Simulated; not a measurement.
Born–Oppenheimer molecular dynamics of H₂NNaSi (5 atoms, charge 0, multiplicity 1). It starts at the highest image of a converged band. Of that band: Neighbouring images differ by up to 1.5 eV, so the band resolves the path poorly. A vibrational analysis at the climbing image gives 2 clearly imaginary modes (1353i, 134i cm⁻¹): a point of higher order, so a lower path passes nearby.

Method: RKS PBE-D4/def2-SVP.

```yaml
ensemble: NVE (velocity Verlet)
time_step: 0.5 fs
steps_asked: 200
starting_velocities_drawn_for: 100 K
seed: 4727
```

Frames 2.5 fs apart, positions in Å, forces in eV/Å.

Velocities at 20.0 fs (Å/ps):

```
Na 0.60 -0.55 0.28
N -1.93 -7.27 -3.65
Si -5.79 6.91 2.00
H 40.95 14.09 3.94
H 133.55 -93.06 -15.48
```

```xyz
5
Properties=species:S:1:pos:R:3:forces:R:3 time_fs=20.0 energy_less_start_eV=-1.635 T=4309
Na -2.580 0.769 0.045 -0.06 -0.03 -0.01
N -0.525 0.401 0.049 -0.83 -0.23 -0.08
Si 0.878 -0.359 -0.029 2.02 1.49 0.38
H 1.457 -1.698 -0.516 -0.27 0.08 0.09
H 2.145 0.651 0.365 -0.86 -1.31 -0.38
5
Properties=species:S:1:pos:R:3:forces:R:3 time_fs=22.5 energy_less_start_eV=-1.405 T=3720
Na -2.578 0.768 0.045 -0.06 0.00 0.00
N -0.532 0.383 0.039 -1.28 0.34 0.03
Si 0.866 -0.341 -0.023 4.16 0.10 0.11
H 1.545 -1.660 -0.503 -0.91 0.00 0.02
H 2.441 0.386 0.317 -1.90 -0.45 -0.17
5
Properties=species:S:1:pos:R:3:forces:R:3 time_fs=25.0 energy_less_start_eV=-0.938 T=2520
Na -2.577 0.766 0.046 -0.12 0.03 0.01
N -0.544 0.366 0.030 -1.36 0.65 0.11
Si 0.864 -0.322 -0.018 5.02 -1.01 -0.12
H 1.579 -1.623 -0.490 -1.40 -0.30 -0.15
H 2.627 0.095 0.258 -2.13 0.62 0.16
5
Properties=species:S:1:pos:R:3:forces:R:3 time_fs=27.5 energy_less_start_eV=-0.620 T=1701
Na -2.576 0.765 0.047 -0.23 0.07 0.01
N -0.562 0.351 0.022 -0.73 0.61 0.16
Si 0.871 -0.306 -0.012 4.42 -1.43 -0.24
H 1.530 -1.605 -0.486 -1.58 -0.69 -0.37
H 2.688 -0.160 0.210 -1.88 1.44 0.45
5
Properties=species:S:1:pos:R:3:forces:R:3 time_fs=30.0 energy_less_start_eV=-0.683 T=1863
Na -2.576 0.764 0.048 -0.37 0.12 0.02
N -0.583 0.340 0.014 0.45 0.38 0.22
Si 0.888 -0.292 -0.007 2.80 -1.49 -0.34
H 1.389 -1.626 -0.504 -1.40 -0.84 -0.49
H 2.637 -0.331 0.187 -1.49 1.83 0.59
5
Properties=species:S:1:pos:R:3:forces:R:3 time_fs=32.5 energy_less_start_eV=-1.036 T=2767
Na -2.577 0.763 0.048 -0.50 0.16 0.03
N -0.602 0.330 0.007 1.70 0.23 0.32
Si 0.911 -0.282 -0.003 0.28 -1.90 -0.73
H 1.166 -1.694 -0.550 -0.86 -0.24 -0.24
H 2.500 -0.394 0.200 -0.62 1.75 0.62
5
Properties=species:S:1:pos:R:3:forces:R:3 time_fs=35.0 energy_less_start_eV=-1.053 T=2810
Na -2.579 0.763 0.049 -0.56 0.20 0.03
N -0.614 0.321 0.001 2.59 0.24 0.44
Si 0.934 -0.276 -0.001 -4.07 -2.44 -1.60
H 0.893 -1.774 -0.609 0.11 0.78 0.26
H 2.334 -0.355 0.250 1.93 1.23 0.87
5
Properties=species:S:1:pos:R:3:forces:R:3 time_fs=37.5 energy_less_start_eV=-0.806 T=2180
Na -2.582 0.763 0.050 -0.53 0.21 0.04
N -0.614 0.313 -0.003 2.79 0.36 0.52
Si 0.949 -0.274 -0.002 -6.39 -2.59 -2.15
H 0.628 -1.810 -0.653 1.19 1.24 0.58
H 2.277 -0.241 0.353 2.94 0.78 1.02
5
Properties=species:S:1:pos:R:3:forces:R:3 time_fs=40.0 energy_less_start_eV=-0.845 T=2273
Na -2.587 0.763 0.051 -0.38 0.19 0.03
N -0.604 0.307 -0.004 2.20 0.56 0.50
Si 0.951 -0.279 -0.007 -3.65 -1.93 -1.16
H 0.432 -1.776 -0.663 1.87 1.07 0.64
H 2.373 -0.082 0.509 -0.04 0.11 -0.02
5
Properties=species:S:1:pos:R:3:forces:R:3 time_fs=42.5 energy_less_start_eV=-0.634 T=1733
Na -2.592 0.764 0.052 -0.16 0.14 0.03
N -0.583 0.303 -0.004 1.00 0.82 0.43
Si 0.945 -0.287 -0.015 -1.38 -0.94 -0.16
H 0.345 -1.679 -0.637 1.96 0.49 0.46
H 2.477 0.084 0.667 -1.41 -0.51 -0.75
5
Properties=species:S:1:pos:R:3:forces:R:3 time_fs=45.0 energy_less_start_eV=-0.445 T=1247
Na -2.599 0.766 0.054 0.07 0.09 0.02
N -0.559 0.302 -0.001 -0.46 1.18 0.35
Si 0.936 -0.297 -0.024 0.55 0.62 0.84
H 0.372 -1.557 -0.585 1.38 -1.09 -0.22
H 2.503 0.221 0.782 -1.54 -0.81 -0.99
5
Properties=species:S:1:pos:R:3:forces:R:3 time_fs=47.5 energy_less_start_eV=-0.341 T=982
Na -2.605 0.768 0.055 0.29 0.03 0.01
N -0.536 0.307 0.003 -1.64 1.52 0.28
Si 0.928 -0.306 -0.030 2.05 2.63 1.94
H 0.481 -1.505 -0.548 0.75 -3.14 -1.09
H 2.437 0.310 0.838 -1.44 -1.03 -1.14
```

Of the whole run (100 fs, mean temperature of the second half 2494 K): The conserved energy stayed within 0.94 meV per atom of its start (net change 0.097 meV per atom), so the integration is sound. The system heated up, since it started high on the potential surface and ran downhill. A run of 0.1 ps of so small a system gives no equilibrium averages. The orbitals stay closed-shell, which can raise the energy where a bond breaks towards radicals; this wasn't checked here.

Time of the run: 9.9 min on 1 CPU thread of a shared host.
